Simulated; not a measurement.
# BH3F− (SMILES [BH3-]F): levels of theory compared

Wanted: a comparison of 6 runs (B3LYP/STO-3G, HSE06/STO-3G, UPBE/STO-3G, MP2/STO-3G, UMP2/STO-3G, CCSDTQ/STO-3G) of BH3F−. 

The results are computed with an electronic-structure code.

3 further runs of the same task are left out: 1 that didn't finish, 2 set aside as unsound or not needed.

## 1. Starting point

BH3F− has 5 atoms, charge -1, and is taken as a singlet. As SMILES, `[BH3-]F`. The H5–B1 distance was set to 1.535 Å, away from the relaxed value.

Bond lengths: B1–F2 1.447 Å, B1–H3 1.227 Å, B1–H4 1.228 Å. Angles: F2–B1–H3 108.4°, F2–B1–H4 108.4°, H3–B1–H4 110.7°.

## 2. The energy at B3LYP/STO-3G (run 1)

molecule.yaml

```yaml
crystal:
  periodic: [false, false, false]
  atoms:
    - symbol: B
      position_ang: [-0.175200, -0.232306, 0.046042]
    - symbol: F
      position_ang: [0.716100, -0.979496, 0.906902]
    - symbol: H
      position_ang: [-1.206790, 0.002624, 0.668032]
    - symbol: H
      position_ang: [-0.414010, -0.912876, -0.947608]
    - symbol: H
      position_ang: [0.522090, 1.075700, -0.353640]
basis:
  gaussian: {orbitals: STO-3G}
total_charge: -1
accuracy: high
hamiltonian: {xc: {name: B3LYP}}
```

Launch:

```console
dft run molecule.yaml --threads 1 --pin off --max-ram 2610MiB --events-out events.jsonl --progress --plain --runs-dir runs
```

Log:

```text
Warning: RAYON_NUM_THREADS=1 ignored (pool sized by the plan → 1); use --threads N
Functional definition: B3LYP
  name "B3LYP"
  parameter a0 = 0.2
  parameter ax = 0.72
  parameter ac = 0.81
  exchange = (1 - a0 - ax)*slater_x + ax*b88_x + a0*exact_x
  correlation = (1 - ac)*vwn_rpa_c + ac*lyp_c
207 factors; integrals over basis functions are off by at most 5.8e-8 eV
mean field evaluation 1: about -3388.3484 eV, gradient 2.8e1 eV
mean field evaluation 2: about -3389.9394 eV, gradient 1.7e1 eV
mean field evaluation 4: about -3391.1731 eV, gradient 4.5e-1 eV
mean field evaluation 8: about -3391.1277 eV, gradient 9.8e-4 eV
mean field -3391.12773093 eV, -124.6216455227 hartree, gradient 1.3e-8 eV, S^2 0.000000; 0 other end points of the search recorded, 0 dependent functions left out
reference -3391.12775292 eV, -124.6216463309 hartree; 9, 9 occupied and 4, 4 virtual orbitals, 207 factors
Total energy: -3391.12775292 eV, -124.6216463309 hartree
```

It took 0.55 s on 1 thread of AMD EPYC 7R43 (Zen 3), shared host; peak memory 0.091 GiB.

## 3. The energy at HSE06/STO-3G (run 2)

molecule.yaml

```yaml
crystal:
  periodic: [false, false, false]
  atoms:
    - {symbol: B, position_ang: [-0.175200, -0.232306, 0.046042]}
    - {symbol: F, position_ang: [0.716100, -0.979496, 0.906902]}
    - {symbol: H, position_ang: [-1.206790, 0.002624, 0.668032]}
    - {symbol: H, position_ang: [-0.414010, -0.912876, -0.947608]}
    - {symbol: H, position_ang: [0.522090, 1.075700, -0.353640]}
basis:
  gaussian:
    orbitals: STO-3G
total_charge: -1
hamiltonian:
  xc: hse06
accuracy: high
```

Launch:

```console
dft run molecule.yaml --threads 1 --pin off --max-ram 2610MiB --events-out events.jsonl --progress --plain --runs-dir runs
```

Log:

```text
Warning: RAYON_NUM_THREADS=1 ignored (pool sized by the plan → 1); use --threads N
Functional definition: HSE06
  name "HSE06"
  parameter a = 0.25
  parameter omega = 0.11/bohr
  exchange = pbe_x - a*pbe_x_sr(omega) + a*exact_x_sr(omega)
  correlation = pbe_c
207 factors; integrals over basis functions are off by at most 5.8e-8 eV
47 factors; integrals over basis functions are off by at most 4.5e-10 eV
mean field evaluation 1: about -3384.9090 eV, gradient 2.7e1 eV
mean field evaluation 2: about -3386.3893 eV, gradient 1.6e1 eV
mean field evaluation 4: about -3387.5767 eV, gradient 5.2e-1 eV
mean field evaluation 8: about -3387.5381 eV, gradient 7.8e-4 eV
mean field -3387.53807988 eV, -124.4897282800 hartree, gradient 6.1e-9 eV, S^2 0.000000; 0 other end points of the search recorded, 0 dependent functions left out
reference -3387.53808134 eV, -124.4897283333 hartree; 9, 9 occupied and 4, 4 virtual orbitals, 207 factors
Total energy: -3387.53808134 eV, -124.4897283333 hartree
```

It took 0.75 s on 1 thread of AMD EPYC 7R43 (Zen 3), shared host; peak memory 0.094 GiB.

Runs 3 to 4 aren't shown in full; the table further down has their settings and results.

## 4. The energy at UMP2/STO-3G (run 5)

job.yaml

```yaml
crystal:
  periodic: [false, false, false]
  atoms:
    - {symbol: B, position_ang: [-0.175200, -0.232306, 0.046042]}
    - {symbol: F, position_ang: [0.716100, -0.979496, 0.906902]}
    - {symbol: H, position_ang: [-1.206790, 0.002624, 0.668032]}
    - {symbol: H, position_ang: [-0.414010, -0.912876, -0.947608]}
    - {symbol: H, position_ang: [0.522090, 1.075700, -0.353640]}
basis:
  gaussian: {orbitals: STO-3G}
total_charge: -1
magnetization: {spin_polarized: true}
correlation: {method: mp2, frozen_orbitals: {B: 1, F: 1, H: 0}}
accuracy: high
```

Launch:

```console
dft run job.yaml --threads 1 --pin off --max-ram 2610MiB --events-out events.jsonl --progress --plain --runs-dir runs
```

Log:

```text
Warning: RAYON_NUM_THREADS=1 ignored (pool sized by the plan → 1); use --threads N
Functional definition: HF
  name "HF"
  exchange = exact_x
  correlation = 0
207 factors; integrals over basis functions are off by at most 5.8e-8 eV
mean field evaluation 1: about -3373.1017 eV, gradient 1.1e1 eV
mean field evaluation 2: about -3373.1625 eV, gradient 1.1e1 eV
mean field evaluation 4: about -3374.3437 eV, gradient 6.1e-1 eV
mean field evaluation 8: about -3374.3459 eV, gradient 6.3e-6 eV
mean field -3374.34594319 eV, -124.0049261984 hartree, gradient 8.3e-9 eV, S^2 0.000000; 0 other end points of the search recorded, 0 dependent functions left out
2 core orbitals not correlated: weight in the atoms' cores, before any rotation towards them, 1.000 or more for the frozen orbitals, at most 0.000 for the correlated occupied ones
reference -3374.34594319 eV, -124.0049261984 hartree; 7, 7 occupied and 4, 4 virtual orbitals, 207 factors
second order -1.66757403 eV of doubles, -0.00000000 eV of singles
Total energy: -3376.01351722 eV, -124.0662084136 hartree
```

Run time: 0.1 s. Hardware: 1 thread of AMD EPYC 7R43 (Zen 3), shared host.

## 5. The energy at CCSDTQ/STO-3G (run 6)

molecule.yaml: that of step 3 with these lines changed.

```diff
@@ -1 +1,3 @@
+basis:
+  gaussian: {orbitals: STO-3G}
 crystal:
@@ -8,8 +10,5 @@
     - {symbol: H, position_ang: [0.522090, 1.075700, -0.353640]}
-basis:
-  gaussian:
-    orbitals: STO-3G
 total_charge: -1
-hamiltonian:
-  xc: hse06
+correlation: {method: ccsdtq, frozen_orbitals: {B: 1, F: 1, H: 0}}
 accuracy: high
+scf: {omitted_lower_state_checks: [cluster_reference, increment]}
```

Launch:

```console
dft run molecule.yaml --threads 1 --pin off --max-ram 2610MiB --events-out events.jsonl --progress --plain --runs-dir runs
```

Log:

```text
Warning: RAYON_NUM_THREADS=1 ignored (pool sized by the plan → 1); use --threads N
[... 11 lines left out ...]
2 core orbitals not correlated: weight in the atoms' cores, before any rotation towards them, 1.000 or more for the frozen orbitals, at most 0.000 for the correlated occupied ones
[... 23 lines left out ...]
Total energy: -3376.70784386 eV, -124.0917244472 hartree
Checks for a lower state left out: cluster_reference, increment
```

Run time: 3 s. Hardware: 1 thread of AMD EPYC 7R43 (Zen 3), shared host; peak memory 0.11 GiB.

## 6. Overview of the runs

```csv
run,level,frozen core orbitals,energy (Eh),wall time
1,B3LYP/STO-3G,–,-124.621646,0.55 s
2,HSE06/STO-3G,–,-124.489728,0.75 s
3,UPBE/STO-3G,–,-124.465139,1 s
4,MP2/STO-3G,2,-124.066208,0.1 s
5,UMP2/STO-3G,2,-124.066208,0.1 s
6,CCSDTQ/STO-3G,2,-124.091724,3 s
```

## 7. Outcome

| quantity | value |
| --- | --- |
| run 6: total energy | -124.09172 Eh |
| run 6: correlation energy (2 core orbitals frozen) | -86.8 mEh |
| run 6: T1 diagnostic | 0.008 |

What this shows: Totals of different functionals can't be ranked against each other. In runs 1, 2, 3, 4, 5, 6 the basis is minimal, so the values are rough. All runs together took 5.5 s, the longest 3 s.
